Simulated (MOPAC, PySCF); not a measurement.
C4H8, SMILES `CCC=C` (C–C–C–C torsion 120°), neutral singlet in the gas phase. 

Cartesian coordinates (Å):
```xyz
12

C      1.9163    -0.5142     0.1921
C      0.7650     0.0087     0.5898
C     -0.2602     0.6175    -0.3076
C     -1.6074    -0.0902    -0.2166
H      2.2019    -0.5188    -0.8558
H      2.6166    -0.9512     0.8946
H      0.5175    -0.0072     1.6509
H     -0.3941     1.6718    -0.0353
H      0.1047     0.6048    -1.3393
H     -1.9893    -0.0789     0.8076
H     -1.5202    -1.1345    -0.5252
H     -2.3507     0.3922    -0.8552
```
Charge 0, spin multiplicity 1.

All levels are single points at this geometry (PBE0-D4/def2-TZVP); Pople sets use spherical d functions. Orbital energies aren't observables, and empty levels follow the basis.

```tsv
level	HOMO (eV)	LUMO (eV)	gap (eV)	dipole (D)	vertical IE, Delta-SCF (eV)
B3LYP-D3(BJ)/def2-TZVP in PySCF	-7.15	0.14	7.29	0.41	–
PBE0-D4/def2-TZVP in PySCF	-7.37	0.39	7.76	0.41	–
B3LYP/6-31G* in PySCF	-6.82	0.76	7.58	0.34	9.45
PBE/6-31G* in PySCF	-5.89	-0.10	5.79	0.37	9.38
PM3 in MOPAC	-10.21	1.17	11.38	0.20	–
PM6 in MOPAC	-10.10	1.32	11.42	0.56	–
```
